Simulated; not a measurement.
Breaking the N1–H2 bond and 2 like it together in NH3 (SMILES N) (multiplicity 1 held, fragments rigid). Energies count from the point at 1.014 Å.
Geometry at that point (charge 0, multiplicity 1):
```xyz
4

N      0.00036    -0.00091     0.11165
H     -0.58557    -0.73738    -0.26462
H     -0.34891     0.87822    -0.25226
H      0.93195    -0.13449    -0.26464
```

Restricted levels (R-, RO-) in cc, def2 and unpolarised 6-31G sets keep to the state of the molecule at rest. Unrestricted levels (U-) break spin symmetry where that is lower. Levels need not reach the same state.

Programs: an electronic-structure code (Gaussian basis) for Hartree–Fock, density functionals and correlated methods. Each number belongs to the level named beside it.

Task: One of these levels gives 607.13 kcal/mol for the energy at R = 3.243 Å. Which?
A) R-r2SCAN/cc-pVTZ
B) U-B3LYP/cc-pVTZ
C) R-wB97X-V/cc-pVTZ
D) R-HF/cc-pVTZ

Result: D, R-HF/cc-pVTZ. The others give 443.46 (R-r2SCAN/cc-pVTZ), 297.30 (U-B3LYP/cc-pVTZ), 525.66 (R-wB97X-V/cc-pVTZ)

Doubts at one or more of the structures used: a restricted determinant that unrestricted orbitals would lower (R-HF/cc-pVTZ, R-r2SCAN/cc-pVTZ, R-wB97X-V/cc-pVTZ); a spin-contaminated determinant (U-B3LYP/cc-pVTZ).

The program is a quantum-chemistry and plane-wave code.
